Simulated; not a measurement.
Nudged elastic band run: C3H5O

Input:

```yaml
crystal:
  periodic: [false, false, false]
  atoms:
    - { symbol: H, position_ang: [-0.186712, -0.604652, -0.966848] }
    - { symbol: C, position_ang: [-0.253808, 0.186052, -1.717282] }
    - { symbol: C, position_ang: [-0.316328, 1.077035, -2.55053] }
    - { symbol: O, position_ang: [0.004038, -1.529426, 0.887706] }
    - { symbol: C, position_ang: [0.186615, -0.469793, 1.701463] }
    - { symbol: H, position_ang: [-0.37471, 1.861796, -3.292365] }
    - { symbol: H, position_ang: [1.28272, -0.464477, 1.984443] }
    - { symbol: H, position_ang: [-0.313626, -0.591064, 2.700752] }
    - { symbol: H, position_ang: [-0.028386, 0.53453, 1.25266] }
magnetization:
  spin_polarized: true
  initial_magnetization: 1
basis:
  gaussian: { orbitals: def2-SVP }
hamiltonian:
  xc: pbe
  dispersion: d4
neb:
  order_check: false
  images: 9
  f_tol: 0.03
  max_iterations: 60
  final_atoms:
    - { symbol: H, position_ang: [-0.86855227, -1.19552516, -0.07050614] }
    - { symbol: C, position_ang: [0.32063378, -0.16515942, -1.65448707] }
    - { symbol: C, position_ang: [-0.09413896, 0.94806419, -2.00970893] }
    - { symbol: O, position_ang: [0.05500383, -1.22149754, 0.25504285] }
    - { symbol: C, position_ang: [0.19562996, -0.24529523, 1.29018746] }
    - { symbol: H, position_ang: [-0.36488794, 1.87150957, -2.50903208] }
    - { symbol: H, position_ang: [1.27427131, -0.17155356, 1.52393173] }
    - { symbol: H, position_ang: [-0.34877757, -0.57387808, 2.20369039] }
    - { symbol: H, position_ang: [-0.16937914, 0.75333623, 0.9708808] }
  initial_path:
    images:
      - { positions_ang: [[-0.186712, -0.604652, -0.966848], [-0.253808, 0.186052, -1.717282], [-0.316328, 1.077035, -2.55053], [0.004038, -1.529426, 0.887706], [0.186615, -0.469793, 1.701463], [-0.37471, 1.861796, -3.292365], [1.28272, -0.464477, 1.984443], [-0.313626, -0.591064, 2.700752], [-0.028386, 0.53453, 1.25266]] }
      - { positions_ang: [[-0.21385722, -0.60803803, -0.87592731], [-0.25298543, 0.19568831, -1.69434425], [-0.2861926, 1.05971958, -2.54473439], [-0.05273258, -1.46570248, 0.83369808], [0.18683737, -0.45718099, 1.68267876], [-0.32167418, 1.81900234, -3.30260965], [1.27327342, -0.39281954, 1.87921234], [-0.22211117, -0.67470166, 2.66562821], [-0.11075461, 0.52403348, 1.35639721]] }
      - { positions_ang: [[-0.24100245, -0.61142407, -0.78500662], [-0.25216286, 0.20532461, -1.67140649], [-0.25605719, 1.04240415, -2.53893879], [-0.10950317, -1.40197897, 0.77969015], [0.18705973, -0.44456898, 1.66389451], [-0.26863836, 1.77620869, -3.31285429], [1.26382685, -0.32116209, 1.77398169], [-0.13059634, -0.75833932, 2.63050442], [-0.19312321, 0.51353697, 1.46013442]] }
      - { positions_ang: [[-0.26814767, -0.6148101, -0.69408592], [-0.25134029, 0.21496092, -1.64846874], [-0.22592179, 1.02508873, -2.53314318], [-0.16627375, -1.33825545, 0.72568223], [0.1872821, -0.43195698, 1.64511027], [-0.21560254, 1.73341503, -3.32309894], [1.25438027, -0.24950463, 1.66875103], [-0.03908151, -0.84197698, 2.59538064], [-0.27549182, 0.50304045, 1.56387162]] }
      - { positions_ang: [[-0.2952929, -0.61819613, -0.60316523], [-0.25051772, 0.22459723, -1.62553099], [-0.19578638, 1.00777331, -2.52734758], [-0.22304433, -1.27453193, 0.6716743], [0.18750447, -0.41934497, 1.62632602], [-0.16256673, 1.69062137, -3.33334358], [1.2449337, -0.17784718, 1.56352038], [0.05243332, -0.92561464, 2.56025685], [-0.35786042, 0.49254394, 1.66760883]] }
      - { positions_ang: [[-0.32243812, -0.62158217, -0.51224454], [-0.24969515, 0.23423353, -1.60259323], [-0.16565098, 0.99045789, -2.52155197], [-0.27981492, -1.21080842, 0.61766638], [0.18772683, -0.40673296, 1.60754178], [-0.10953091, 1.64782772, -3.34358823], [1.23548712, -0.10618972, 1.45828972], [0.14394815, -1.0092523, 2.52513306], [-0.44022903, 0.48204742, 1.77134604]] }
      - { positions_ang: [[-0.43166095, -0.73637077, -0.42389686], [-0.13562936, 0.15435494, -1.612972], [-0.15134857, 0.98197915, -2.41918336], [-0.21285117, -1.21294624, 0.54514167], [0.18930746, -0.37444541, 1.54407091], [-0.16060232, 1.69256409, -3.176677], [1.24324396, -0.11926249, 1.47141812], [0.045403, -0.92217745, 2.46084453], [-0.38605905, 0.53630518, 1.61125299]] }
      - { positions_ang: [[-0.54088378, -0.85115936, -0.33554918], [-0.02156357, 0.07447635, -1.62335077], [-0.13704617, 0.97350041, -2.31681476], [-0.14588742, -1.21508407, 0.47261696], [0.19088808, -0.34215787, 1.48060005], [-0.21167372, 1.73730046, -3.00976577], [1.2510008, -0.13233526, 1.48454652], [-0.05314214, -0.83510261, 2.39655599], [-0.33188907, 0.59056294, 1.45115995]] }
      - { positions_ang: [[-0.65010661, -0.96594796, -0.2472015], [0.09250221, -0.00540224, -1.63372954], [-0.12274377, 0.96502167, -2.21444615], [-0.07892367, -1.21722189, 0.40009226], [0.19246871, -0.30987032, 1.41712919], [-0.26274513, 1.78203683, -2.84285454], [1.25875764, -0.14540802, 1.49767492], [-0.15168728, -0.74802776, 2.33226746], [-0.27771909, 0.6448207, 1.2910669]] }
      - { positions_ang: [[-0.75932944, -1.08073656, -0.15885382], [0.206568, -0.08528083, -1.6441083], [-0.10844136, 0.95654293, -2.11207754], [-0.01195992, -1.21935972, 0.32756755], [0.19404933, -0.27758277, 1.35365832], [-0.31381654, 1.8267732, -2.67594331], [1.26651448, -0.15848079, 1.51080333], [-0.25023243, -0.66095292, 2.26797892], [-0.22354912, 0.69907847, 1.13097385]] }
      - { positions_ang: [[-0.86855227, -1.19552516, -0.07050614], [0.32063378, -0.16515942, -1.65448707], [-0.09413896, 0.94806419, -2.00970893], [0.05500383, -1.22149754, 0.25504285], [0.19562996, -0.24529523, 1.29018746], [-0.36488794, 1.87150957, -2.50903208], [1.27427131, -0.17155356, 1.52393173], [-0.34877757, -0.57387808, 2.20369039], [-0.16937914, 0.75333623, 0.9708808]] }
```

Run as:

```bash
$ dft run input.yaml --threads 2 --pin off --max-ram 3072MiB --backend cpu --events-out ev --progress --plain --runs-dir out
```

Output, in part (warnings, iteration lines):

```
NEB end point (image 0): max|allowed force component| = 2.515e-2 eV/Å (the criterion of neb.relax_end_points is 1.000e-2)
NEB end point (image 10): max|allowed force component| = 2.632e-2 eV/Å (the criterion of neb.relax_end_points is 1.000e-2)
NEB iter   1: max|band force component| = 8.810e0 eV/Å  barrier→ = 1.8266 eV  barrier← = 0.8003 eV  Δτ_max = 0.2000 Å  (1405 SCF iters)
NEB iter   2: max|band force component| = 1.285e0 eV/Å  barrier→ = 1.1308 eV  barrier← = 0.1045 eV  Δτ_max = 0.1477 Å  (398 SCF iters)
NEB iter   3: max|band force component| = 1.587e0 eV/Å  barrier→ = 1.0812 eV  barrier← = 0.0549 eV  Δτ_max = 0.0753 Å  (375 SCF iters)
NEB iter   4: max|band force component| = 1.205e0 eV/Å  barrier→ = 1.0691 eV  barrier← = 0.0428 eV  Δτ_max = 0.0745 Å  (375 SCF iters)
NEB iter   5: max|band force component| = 9.416e-1 eV/Å  barrier→ = 1.0590 eV  barrier← = 0.0327 eV  Δτ_max = 0.0741 Å  (382 SCF iters)
NEB iter   6: max|band force component| = 7.923e-1 eV/Å  barrier→ = 1.0484 eV  barrier← = 0.0221 eV  Δτ_max = 0.0745 Å  (378 SCF iters)
NEB iter   7: max|band force component| = 3.899e-1 eV/Å  barrier→ = 1.0427 eV  barrier← = 0.0164 eV  CI = image 8  Δτ_max = 0.1498 Å  (371 SCF iters)
NEB iter   8: max|band force component| = 3.986e-1 eV/Å  barrier→ = 1.0578 eV  barrier← = 0.0315 eV  CI = image 8  Δτ_max = 0.1475 Å  (370 SCF iters)
NEB iter   9: max|band force component| = 3.862e-1 eV/Å  barrier→ = 1.0530 eV  barrier← = 0.0267 eV  CI = image 8  Δτ_max = 0.1146 Å  (373 SCF iters)
NEB iter  10: max|band force component| = 4.155e-1 eV/Å  barrier→ = 1.0479 eV  barrier← = 0.0216 eV  CI = image 8  Δτ_max = 0.0581 Å  (358 SCF iters)
NEB iter  11: max|band force component| = 8.300e-1 eV/Å  barrier→ = 1.0556 eV  barrier← = 0.0293 eV  CI = image 9  Δτ_max = 0.0288 Å  (350 SCF iters)
NEB iter  12: max|band force component| = 6.971e-1 eV/Å  barrier→ = 1.0525 eV  barrier← = 0.0262 eV  CI = image 9  Δτ_max = 0.0580 Å  (358 SCF iters)
NEB iter  13: max|band force component| = 4.728e-1 eV/Å  barrier→ = 1.0530 eV  barrier← = 0.0267 eV  CI = image 9  Δτ_max = 0.1174 Å  (371 SCF iters)
NEB iter  14: max|band force component| = 8.276e-1 eV/Å  barrier→ = 1.0719 eV  barrier← = 0.0456 eV  CI = image 8  Δτ_max = 0.0576 Å  (372 SCF iters)
NEB iter  15: max|band force component| = 3.030e-1 eV/Å  barrier→ = 1.0561 eV  barrier← = 0.0298 eV  CI = image 8  Δτ_max = 0.0813 Å  (355 SCF iters)
NEB iter  16: max|band force component| = 3.593e-1 eV/Å  barrier→ = 1.0408 eV  barrier← = 0.0145 eV  CI = image 8  Δτ_max = 0.0412 Å  (360 SCF iters)
NEB iter  17: max|band force component| = 1.494e-1 eV/Å  barrier→ = 1.0403 eV  barrier← = 0.0140 eV  CI = image 7  Δτ_max = 0.0412 Å  (354 SCF iters)
NEB iter  18: max|band force component| = 1.967e-1 eV/Å  barrier→ = 1.0423 eV  barrier← = 0.0160 eV  CI = image 8  Δτ_max = 0.0206 Å  (358 SCF iters)
NEB iter  19: max|band force component| = 2.020e-1 eV/Å  barrier→ = 1.0423 eV  barrier← = 0.0160 eV  CI = image 8  Δτ_max = 0.0411 Å  (356 SCF iters)
NEB iter  20: max|band force component| = 1.626e-1 eV/Å  barrier→ = 1.0419 eV  barrier← = 0.0156 eV  CI = image 8  Δτ_max = 0.0412 Å  (349 SCF iters)
NEB iter  21: max|band force component| = 1.310e-1 eV/Å  barrier→ = 1.0408 eV  barrier← = 0.0145 eV  CI = image 8  Δτ_max = 0.0412 Å  (354 SCF iters)
NEB iter  22: max|band force component| = 2.998e-1 eV/Å  barrier→ = 1.0391 eV  barrier← = 0.0128 eV  CI = image 8  Δτ_max = 0.0206 Å  (352 SCF iters)
NEB iter  23: max|band force component| = 1.052e-1 eV/Å  barrier→ = 1.0387 eV  barrier← = 0.0124 eV  CI = image 8  Δτ_max = 0.0412 Å  (352 SCF iters)
NEB iter  24: max|band force component| = 9.050e-2 eV/Å  barrier→ = 1.0383 eV  barrier← = 0.0120 eV  CI = image 8  Δτ_max = 0.0412 Å  (353 SCF iters)
NEB iter  25: max|band force component| = 3.166e-1 eV/Å  barrier→ = 1.0367 eV  barrier← = 0.0104 eV  CI = image 8  Δτ_max = 0.0206 Å  (352 SCF iters)
NEB iter  26: max|band force component| = 1.263e-1 eV/Å  barrier→ = 1.0366 eV  barrier← = 0.0103 eV  CI = image 8  Δτ_max = 0.0414 Å  (355 SCF iters)
NEB iter  27: max|band force component| = 3.067e-1 eV/Å  barrier→ = 1.0352 eV  barrier← = 0.0089 eV  CI = image 8  Δτ_max = 0.0209 Å  (348 SCF iters)
NEB iter  28: max|band force component| = 2.640e-1 eV/Å  barrier→ = 1.0345 eV  barrier← = 0.0082 eV  CI = image 8  Δτ_max = 0.0206 Å  (353 SCF iters)
NEB iter  29: max|band force component| = 5.021e-2 eV/Å  barrier→ = 1.0337 eV  barrier← = 0.0074 eV  CI = image 8  Δτ_max = 0.0413 Å  (355 SCF iters)
NEB iter  30: max|band force component| = 5.662e-2 eV/Å  barrier→ = 1.0325 eV  barrier← = 0.0062 eV  CI = image 8  Δτ_max = 0.0412 Å  (351 SCF iters)
NEB iter  31: max|band force component| = 6.044e-2 eV/Å  barrier→ = 1.0320 eV  barrier← = 0.0058 eV  CI = image 8  Δτ_max = 0.0206 Å  (351 SCF iters)
NEB iter  32: max|band force component| = 7.034e-2 eV/Å  barrier→ = 1.0316 eV  barrier← = 0.0053 eV  CI = image 8  Δτ_max = 0.0103 Å  (351 SCF iters)
NEB iter  33: max|band force component| = 1.413e-1 eV/Å  barrier→ = 1.0310 eV  barrier← = 0.0047 eV  CI = image 8  Δτ_max = 0.0051 Å  (319 SCF iters)
NEB iter  34: max|band force component| = 5.380e-2 eV/Å  barrier→ = 1.0308 eV  barrier← = 0.0045 eV  CI = image 8  Δτ_max = 0.0103 Å  (297 SCF iters)
NEB iter  35: max|band force component| = 5.440e-2 eV/Å  barrier→ = 1.0306 eV  barrier← = 0.0043 eV  CI = image 8  Δτ_max = 0.0206 Å  (326 SCF iters)
NEB iter  36: max|band force component| = 2.860e-1 eV/Å  barrier→ = 1.0305 eV  barrier← = 0.0042 eV  CI = image 8  Δτ_max = 0.0103 Å  (327 SCF iters)
NEB iter  37: max|band force component| = 9.490e-2 eV/Å  barrier→ = 1.0303 eV  barrier← = 0.0040 eV  CI = image 8  Δτ_max = 0.0206 Å  (310 SCF iters)
NEB iter  38: max|band force component| = 5.218e-2 eV/Å  barrier→ = 1.0298 eV  barrier← = 0.0036 eV  CI = image 8  Δτ_max = 0.0411 Å  (334 SCF iters)
NEB iter  39: max|band force component| = 9.741e-1 eV/Å  barrier→ = 1.0334 eV  barrier← = 0.0071 eV  CI = image 9  Δτ_max = 0.0207 Å  (340 SCF iters)
NEB iter  40: max|band force component| = 2.737e-1 eV/Å  barrier→ = 1.0297 eV  barrier← = 0.0034 eV  CI = image 8  Δτ_max = 0.0413 Å  (327 SCF iters)
NEB iter  41: max|band force component| = 1.023e0 eV/Å  barrier→ = 1.0302 eV  barrier← = 0.0039 eV  CI = image 9  Δτ_max = 0.0206 Å  (341 SCF iters)
NEB iter  42: max|band force component| = 3.505e-1 eV/Å  barrier→ = 1.0296 eV  barrier← = 0.0033 eV  CI = image 8  Δτ_max = 0.0412 Å  (318 SCF iters)
NEB iter  43: max|band force component| = 1.920e-1 eV/Å  barrier→ = 1.0277 eV  barrier← = 0.0014 eV  CI = image 8  Δτ_max = 0.0827 Å  (350 SCF iters)
NEB iter  44: max|band force component| = 8.038e-1 eV/Å  barrier→ = 1.0463 eV  barrier← = 0.0200 eV  CI = image 9  Δτ_max = 0.0410 Å  (355 SCF iters)
NEB iter  45: max|band force component| = 5.149e-1 eV/Å  barrier→ = 1.0341 eV  barrier← = 0.0078 eV  CI = image 9  Δτ_max = 0.0834 Å  (341 SCF iters)
NEB iter  46: max|band force component| = 5.143e-1 eV/Å  barrier→ = 1.0534 eV  barrier← = 0.0271 eV  CI = image 8  Δτ_max = 0.0830 Å  (337 SCF iters)
NEB iter  47: max|band force component| = 2.619e0 eV/Å  barrier→ = 1.1260 eV  barrier← = 0.0998 eV  CI = image 9  Δτ_max = 0.0411 Å  (345 SCF iters)
NEB iter  48: max|band force component| = 2.101e0 eV/Å  barrier→ = 1.0916 eV  barrier← = 0.0653 eV  CI = image 9  Δτ_max = 0.0815 Å  (348 SCF iters)
NEB iter  49: max|band force component| = 5.604e-1 eV/Å  barrier→ = 1.0387 eV  barrier← = 0.0124 eV  CI = image 7  Δτ_max = 0.1530 Å  (350 SCF iters)
NEB iter  50: max|band force component| = 1.743e-1 eV/Å  barrier→ = 1.0374 eV  barrier← = 0.0111 eV  CI = image 7  Δτ_max = 0.1628 Å  (348 SCF iters)
NEB iter  51: max|band force component| = 2.099e0 eV/Å  barrier→ = 1.1538 eV  barrier← = 0.1275 eV  CI = image 9  Δτ_max = 0.0822 Å  (334 SCF iters)
NEB iter  52: max|band force component| = 2.082e0 eV/Å  barrier→ = 1.1389 eV  barrier← = 0.1126 eV  CI = image 9  Δτ_max = 0.1647 Å  (353 SCF iters)
NEB iter  53: max|band force component| = 1.296e0 eV/Å  barrier→ = 1.0733 eV  barrier← = 0.0470 eV  CI = image 9  Δτ_max = 0.1642 Å  (360 SCF iters)
NEB iter  54: max|band force component| = 1.381e0 eV/Å  barrier→ = 1.1159 eV  barrier← = 0.0896 eV  CI = image 6  Δτ_max = 0.1950 Å  (373 SCF iters)
NEB iter  55: max|band force component| = 2.638e0 eV/Å  barrier→ = 1.1350 eV  barrier← = 0.1087 eV  CI = image 7  Δτ_max = 0.1004 Å  (367 SCF iters)
NEB iter  56: max|band force component| = 4.909e-1 eV/Å  barrier→ = 1.0583 eV  barrier← = 0.0320 eV  CI = image 7  Δτ_max = 0.1996 Å  (351 SCF iters)
NEB iter  57: max|band force component| = 1.120e0 eV/Å  barrier→ = 1.2420 eV  barrier← = 0.2157 eV  CI = image 6  Δτ_max = 0.1008 Å  (366 SCF iters)
NEB iter  58: max|band force component| = 5.488e-1 eV/Å  barrier→ = 1.0960 eV  barrier← = 0.0697 eV  CI = image 6  Δτ_max = 0.1247 Å  (355 SCF iters)
NEB iter  59: max|band force component| = 2.814e-1 eV/Å  barrier→ = 1.0494 eV  barrier← = 0.0231 eV  CI = image 6  Δτ_max = 0.1938 Å  (344 SCF iters)
NEB iter  60: max|band force component| = 1.279e0 eV/Å  barrier→ = 1.2369 eV  barrier← = 0.2106 eV  CI = image 9  Δτ_max = 0.1028 Å  (367 SCF iters)
Error: NEB band did not converge after 60 iterations: max|band force component| = 1.28e0 eV/Å (threshold 3.0e-2); raise `neb.max_iterations` in a new run, which can start from the last band evaluated (`neb.initial_path`, with `crystal.atoms` and `neb.final_atoms` set to its first and last images), …
```

It did not converge within its limit. The band didn't meet its force threshold, so its energies are provisional: the largest band force was still 1.28 eV/Å, and over the last iterations the top moved between 1.05 and 1.24 eV.

Final band (atoms are numbered from 1 in the order of the input):

```
image  path coordinate (Å)  energy (kcal/mol)  H1–C2 (Å)  H1–O4 (Å)
    0                 0.00                0.0       1.09       2.08
    1                 0.47                0.0       1.09       2.09
    2                 0.94                0.3       1.09       2.11
    3                 1.42                1.4       1.09       2.06
    4                 1.89                4.5       1.10       1.73
    5                 2.36               18.5       1.32       1.19
    6                 2.83               24.1       1.84       1.00
    7                 3.49               25.5       2.10       0.98
    8                 4.17               27.3       2.25       0.98
    9                 4.87               28.5       2.36       0.98
   10                 5.57               23.7       2.23       0.98
```

The run took 15 min on 2 threads of Arm Neoverse V1, with other jobs on the host, peak memory 0.17 GiB.
